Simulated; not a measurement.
Candidate structures of WS2, relaxed level by level: 2H WS2; WS2 (P-3m1, No. 164, 12 atoms in the cell; start mp-1028441; a measured phase of this formula has another space group); WS2 (P-6m2, No. 187, 9 atoms in the cell; start mp-1025571; a measured phase of this formula has another space group). Only 2H WS2 is a bulk crystal here: the P-3m1 cell is a slab of four layers and the P-6m2 cell a slab of three, both stacked as in 2H and with vacuum between the slabs. Levels: LDA (PAW), PBEsol (plane waves, PAW).

Rank the structures in energy at 0 K, level by level.

Lowest at both levels: 2H WS2, then the slab of four layers, then the slab of three. Energies above the lowest of these candidates, meV/atom:

| structure | LDA | PBEsol |
|---|---|---|
| 2H WS2 | 0 | 0 |
| WS2 (P-3m1, No. 164, 12 atoms in the cell; start mp-1028441; a measured phase of this formula has another space group) | 9 | 2 |
| WS2 (P-6m2, No. 187, 9 atoms in the cell; start mp-1025571; a measured phase of this formula has another space group) | 12 | 3 |

The 2H WS2 cell was started from a generated 2H prototype.

The slabs are not other polymorphs: their outer layers lack a neighbour on one side, so they miss part of the binding between layers, the thinner slab more per atom.

Static-lattice energies; the k meshes are alike in the plane of the layers (12 × 12) and differ only along the stacking axis. Other structures than these can lie lower.

Note: LDA has no dispersion term either, though it tends to give short spacings of layers, chains or molecules. Note: the cell comes from a level without a dispersion term, which matters for the spacing of layers, chains or molecules. Note: the relaxation could not lower the start's symmetry, so the cell can be a saddle point above a distorted one.

A start named mp-… is a Materials Project structure, which need not be a measured phase.
